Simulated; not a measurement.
Debugging a single point in a Gaussian basis of C₂H₄N₂O, SMILES N#COCN (Python API).

Script `energy.py`:
```python
"""Electronic structure of the C2H4N2O molecule."""

from pathlib import Path

import dft as az
from ase import Atoms
import numpy as np

params = {
    "basis_set": "cc-pVDZ",
    "functional": "cam_b3lyp",
}

atoms = Atoms(["N", "C", "O", "C", "N", "H", "H", "H", "H"], positions=[
    (-2.4465, -0.9007, 1.4189),
    (-1.7452, -0.2577, 0.7624),
    (-0.9012, 0.4276, 0.0131),
    (0.4426, -0.2482, 0.0198),
    (1.3285, 0.4743, -0.7978),
    (0.2521, -1.2474, -0.404),
    (0.7879, -0.3495, 1.0476),
    (1.4334, 1.4415, -0.4064),
    (0.9368, 0.6138, -1.6709),
])
molecule = az.Crystal.molecule_from_ase(atoms)

base = (
    molecule.calculation()
    .basis(gaussian=params["basis_set"])
    .functional(params["functional"])
    .forces()
    .orbitals()
)
out = base.run(runs_dir="runs")
report = out.report

for key in ("converged", "energy_ev", "reference_energy_ev", "n_frozen", "n_occupied", "n_virtual"):
    print(f"{key:22s} {report[key]}")

symbols = [site.symbol for site in molecule.cartesian_sites]
forces = np.array(report["forces_ev_ang"])
print("largest force", round(float(np.linalg.norm(forces, axis=1).max()), 4), "eV/A, rms", round(float(np.sqrt((forces ** 2).mean())), 4))

charges = report["charge_distribution"]
print("dipole moment", round(4.803205 * float(np.linalg.norm(charges["dipole_moment_e_ang"])), 3), "D")
print("Mulliken:", [(s, round(q, 3)) for s, q in zip(symbols, charges["mulliken_charges_e"])])

lines = Path(report["orbitals_path"]).read_text().splitlines()
field_of = lambda key: [line.split("=")[1].strip() for line in lines if line.startswith(key)]
orbitals = [(27.211386 * float(e), s, float(n)) for e, s, n in zip(field_of("Ene="), field_of("Spin="), field_of("Occup="))]
homo = max(e for e, _, n in orbitals if n > 0.5)
lumo = min(e for e, _, n in orbitals if n < 0.5)
print(f"HOMO {homo:.3f} eV, LUMO {lumo:.3f} eV, gap {lumo - homo:.3f} eV")
```

Running `python energy.py` prints:
```text
converged              True
Traceback (most recent call last):
  File "energy.py", line 38, in <module>
    print(f"{key:22s} {report[key]}")
                       ~~~~~~^^^^^
KeyError: 'energy_ev'
```

Why does it end like this?

The fault: the report has no such key (the free energy stands under free_energy_ev). Mended:

```diff
--- before
+++ after
@@ -36,3 +36,3 @@
 
-for key in ("converged", "energy_ev", "reference_energy_ev", "n_frozen", "n_occupied", "n_virtual"):
+for key in ("converged", "free_energy_ev", "reference_energy_ev", "n_frozen", "n_occupied", "n_virtual"):
     print(f"{key:22s} {report[key]}")
```

With that change:

```console
$ python energy.py
converged              True
free_energy_ev         -7161.843035960272
reference_energy_ev    -7161.843035960272
n_frozen               0
n_occupied             [19, 19]
n_virtual              [71, 71]
largest force 3.4504 eV/A, rms 1.0364
dipole moment 4.05 D
Mulliken: [('N', -0.132), ('C', 0.035), ('O', -0.241), ('C', 0.165), ('N', -0.134), ('H', 0.062), ('H', 0.065), ('H', 0.1), ('H', 0.081)]
HOMO -9.668 eV, LUMO 2.278 eV, gap 11.947 eV
```

Notes:
- Total energies depend on the basis set; only differences at equal settings carry meaning.
- The geometry is a force-field or estimated start, not a minimum of this method, and the basis set is short of its limit.
- Levels such as HOMO and LUMO are orbital energies: with these approximate functionals they aren't the ionisation energy and electron affinity, and their gap isn't the fundamental gap.
- Run time: 3.4 s on 1 thread of AMD EPYC 7B13 (Zen 3), on a shared host, peak memory 0.25 GiB.
